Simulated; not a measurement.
## Nudged elastic band run: C3H4FN

Input file:

```yaml
crystal:
  periodic: [false, false, false]
  atoms:
    - { symbol: C, position_ang: [0.036052, -1.171755, -0.590901] }
    - { symbol: C, position_ang: [0.571686, 0.087869, -0.000501] }
    - { symbol: F, position_ang: [1.921347, 0.123874, 0.140855] }
    - { symbol: C, position_ang: [-0.145765, 1.116343, 0.419976] }
    - { symbol: "N", position_ang: [-0.82029, 2.12194, 0.648411] }
    - { symbol: H, position_ang: [-1.058332, -1.128803, -0.68251] }
    - { symbol: H, position_ang: [0.303256, -2.042761, 0.03207] }
    - { symbol: H, position_ang: [0.463412, -1.334847, -1.595037] }
    - { symbol: H, position_ang: [-1.182765, 2.181939, 1.610638] }
basis:
  gaussian: { orbitals: def2-SVP }
hamiltonian:
  xc: b3lyp
  dispersion: d4
neb:
  order_check: false
  images: 9
  f_tol: 0.05
  max_iterations: 27
  initial_path: idpp
  optimiser: fire
  climbing: immediate
  final_atoms:
    - { symbol: C, position_ang: [0.04661367, -1.15029977, -0.63242344] }
    - { symbol: C, position_ang: [0.51994687, -0.04380668, 0.24813859] }
    - { symbol: F, position_ang: [1.64452453, -0.31881046, 0.95757249] }
    - { symbol: C, position_ang: [-0.07685274, 1.12429953, 0.41856362] }
    - { symbol: "N", position_ang: [-0.55383972, 2.26041762, 0.43179999] }
    - { symbol: H, position_ang: [-0.1670138, -2.05792754, -0.04165631] }
    - { symbol: H, position_ang: [0.82196994, -1.40899292, -1.37391704] }
    - { symbol: H, position_ang: [-0.86616958, -0.86033628, -1.17177809] }
    - { symbol: H, position_ang: [-1.28057818, 2.40925549, 1.14670119] }
```

Command:

```bash
$ dft run input.yaml --threads 1 --pin off --max-ram 2048MiB --backend cpu --events-out ev --progress --plain --runs-dir out
```

Output, in part (warnings, iteration lines, the closing report on the highest movable image, with atoms numbered from 0):

```
NEB end point (image 0): max|allowed force component| = 1.035e-2 eV/Å (the criterion of neb.relax_end_points is 1.000e-2)
NEB end point (image 10): max|allowed force component| = 1.069e-2 eV/Å (the criterion of neb.relax_end_points is 1.000e-2)
NEB iter   1: max|band force component| = 5.545e-1 eV/Å  barrier→ = 0.1174 eV  barrier← = 0.1173 eV  CI = image 5  Δτ_max = 0.0087 Å  (305 SCF iters)
NEB iter   2: max|band force component| = 3.177e-1 eV/Å  barrier→ = 0.1104 eV  barrier← = 0.1104 eV  CI = image 5  Δτ_max = 0.0012 Å  (280 SCF iters)
NEB iter   3: max|band force component| = 2.059e-1 eV/Å  barrier→ = 0.1097 eV  barrier← = 0.1097 eV  CI = image 5  Δτ_max = 0.0020 Å  (210 SCF iters)
NEB iter   4: max|band force component| = 1.631e-1 eV/Å  barrier→ = 0.1089 eV  barrier← = 0.1088 eV  CI = image 5  Δτ_max = 0.0025 Å  (217 SCF iters)
NEB iter   5: max|band force component| = 1.786e-1 eV/Å  barrier→ = 0.1080 eV  barrier← = 0.1079 eV  CI = image 5  Δτ_max = 0.0029 Å  (222 SCF iters)
NEB iter   6: max|band force component| = 1.365e-1 eV/Å  barrier→ = 0.1069 eV  barrier← = 0.1068 eV  CI = image 5  Δτ_max = 0.0031 Å  (222 SCF iters)
NEB iter   7: max|band force component| = 1.471e-1 eV/Å  barrier→ = 0.1057 eV  barrier← = 0.1057 eV  CI = image 5  Δτ_max = 0.0034 Å  (217 SCF iters)
NEB iter   8: max|band force component| = 9.866e-2 eV/Å  barrier→ = 0.1046 eV  barrier← = 0.1046 eV  CI = image 5  Δτ_max = 0.0042 Å  (221 SCF iters)
NEB iter   9: max|band force component| = 8.880e-2 eV/Å  barrier→ = 0.1037 eV  barrier← = 0.1037 eV  CI = image 5  Δτ_max = 0.0049 Å  (231 SCF iters)
NEB iter  10: max|band force component| = 1.088e-1 eV/Å  barrier→ = 0.1031 eV  barrier← = 0.1030 eV  CI = image 5  Δτ_max = 0.0054 Å  (225 SCF iters)
NEB iter  11: max|band force component| = 1.148e-1 eV/Å  barrier→ = 0.1026 eV  barrier← = 0.1026 eV  CI = image 5  Δτ_max = 0.0002 Å  (229 SCF iters)
NEB iter  12: max|band force component| = 7.837e-2 eV/Å  barrier→ = 0.1026 eV  barrier← = 0.1025 eV  CI = image 5  Δτ_max = 0.0004 Å  (180 SCF iters)
NEB iter  13: max|band force component| = 5.676e-2 eV/Å  barrier→ = 0.1025 eV  barrier← = 0.1025 eV  CI = image 5  Δτ_max = 0.0004 Å  (184 SCF iters)
NEB iter  14: max|band force component| = 5.845e-2 eV/Å  barrier→ = 0.1025 eV  barrier← = 0.1024 eV  CI = image 5  Δτ_max = 0.0005 Å  (185 SCF iters)
NEB iter  15: max|band force component| = 8.496e-2 eV/Å  barrier→ = 0.1024 eV  barrier← = 0.1024 eV  CI = image 5  Δτ_max = 0.0006 Å  (187 SCF iters)
NEB iter  16: max|band force component| = 7.541e-2 eV/Å  barrier→ = 0.1024 eV  barrier← = 0.1023 eV  CI = image 5  Δτ_max = 0.0007 Å  (187 SCF iters)
NEB iter  17: max|band force component| = 4.096e-2 eV/Å  barrier→ = 0.1023 eV  barrier← = 0.1022 eV  CI = image 5  Δτ_max = 0.0000 Å  (441 SCF iters)
Total energy: -7375.72963196 eV, -271.0530645256 hartree
Atom 0 at    -0.034638    -1.238306    -0.467709 Å, force    -0.007602     0.005096    -0.002778 eV/Å
Atom 1 at     0.506589    -0.033106     0.246145 Å, force     0.022942     0.030184    -0.003526 eV/Å
Atom 2 at     1.634500    -0.243133     0.977475 Å, force    -0.001376    -0.028648    -0.004760 eV/Å
Atom 3 at    -0.013079     1.183381     0.246515 Å, force     0.019629    -0.020018     0.031714 eV/Å
Atom 4 at    -0.415439     2.340148     0.111179 Å, force    -0.015287     0.012429    -0.012855 eV/Å
Atom 5 at    -1.054812    -1.499081    -0.144286 Å, force    -0.006988    -0.009072     0.004875 eV/Å
Atom 6 at     0.621169    -2.092369    -0.239039 Å, force    -0.012133     0.040971     0.002945 eV/Å
Atom 7 at    -0.047889    -1.101899    -1.561136 Å, force     0.003383    -0.010270    -0.001797 eV/Å
Atom 8 at    -1.107800     2.638165     0.813856 Å, force    -0.002568    -0.020671    -0.013818 eV/Å
Dipole moment:    -0.404532    -0.170040     0.042315 e Å
```

The forces met the threshold. Another band between the same ends (9 images) ends at a top of the same energy, where a vibrational analysis finds 1 clearly imaginary mode.

Final band (atoms are numbered from 1 in the order of the input):

| image | path coordinate (Å) | energy (eV) | dihedral H6–C1–C2–F3 (°) |
| --- | --- | --- | --- |
| 0 | 0.00 | 0.000 | -180 |
| 1 | 0.31 | 0.009 | 169 |
| 2 | 0.62 | 0.034 | 157 |
| 3 | 0.93 | 0.065 | 145 |
| 4 | 1.25 | 0.092 | 133 |
| 5 | 1.57 | 0.102 | 119 |
| 6 | 1.89 | 0.091 | 106 |
| 7 | 2.20 | 0.064 | 93 |
| 8 | 2.51 | 0.032 | 81 |
| 9 | 2.83 | 0.008 | 70 |
| 10 | 3.13 | 0.000 | 59 |

The run took 18 min on 1 thread of Intel(R) Xeon(R) Processor @ 2.50GHz (Skylake/Cascade Lake), with other jobs on the host, peak memory 0.19 GiB.
